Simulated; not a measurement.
One start relaxed at several levels (unnamed code in def2-TZVP; correlated levels with the program's default frozen cores; the program runs unrestricted): hydrogen peroxide, multiplicity 3.

```xyz
4

O     -0.6242     0.0153     0.3032
O      0.6340     0.0033    -0.3427
H     -1.2442    -0.0389    -0.3866
H      1.2344     0.0203     0.4261
```
Charge 0, spin multiplicity 3.

CCSD(T) started from a stationary point reached with PBE0/def2-TZVP. Bonds are judged by distance (1.2 times the sum of covalent radii, 1.32 for bridging hydrogen, 1.5 where pieces are held stiffly; atoms across a flat four-ring of two O, N, S or halogen bridges, and doubly bridged s-block atoms, are not joined).

The multiplicity alone is fixed; the levels may sit in different spatial states.

| level | first stationary point | lowering from it (kcal/mol) | final structure | point group | O–H bonds (Å) | lowest mode (cm⁻¹) | rough cost (core-s, shared machine) |
|---|---|---|---|---|---|---|---|
| PBE | minimum | 0.0 | same bonds | C2h | 0.982 | 494 | 20 |
| r2SCAN | minimum | 0.0 | same bonds | C2h | 0.973 | 535 | 30 |
| B3LYP (VWN5) | minimum | 0.0 | same bonds | C2h | 0.973 | 552 | 20 |
| PBE0 | minimum | 0.0 | same bonds | C2h | 0.969 | 584 | 20 |
| CCSD(T) | minimum | 0.0 | (withheld) | (withheld) | (withheld) | (withheld) | 3000 (from a pre-relaxed start) |

Problem. Estimate the withheld CCSD(T) entries.

Solution. 
- CCSD(T), final structure: complex of HO + HO (closest contact O···H 2.1 Å), [OH].[OH]
- CCSD(T), point group: Cs
- CCSD(T), O–H bonds (Å): 0.977 to 0.978
- CCSD(T), lowest mode (cm⁻¹): 136

PBE: At this level the state lies 38.6 kcal/mol above the end found at multiplicity 1.
PBE, r2SCAN, B3LYP (VWN5): At the end point <S²> = 2.01.
r2SCAN: At this level the state lies 39.1 kcal/mol above the end found at multiplicity 1.
B3LYP (VWN5): At this level the state lies 42.9 kcal/mol above the end found at multiplicity 1.
PBE0: At this level the state lies 48.1 kcal/mol above the end found at multiplicity 1.
PBE0: At the end point <S²> = 2.02.
CCSD(T): At this level the state lies 47.7 kcal/mol above the end found at multiplicity 1.
CCSD(T): At the end point <S²> of the reference = 2.01.
CCSD(T): Which piece holds the spin is not read from the run.
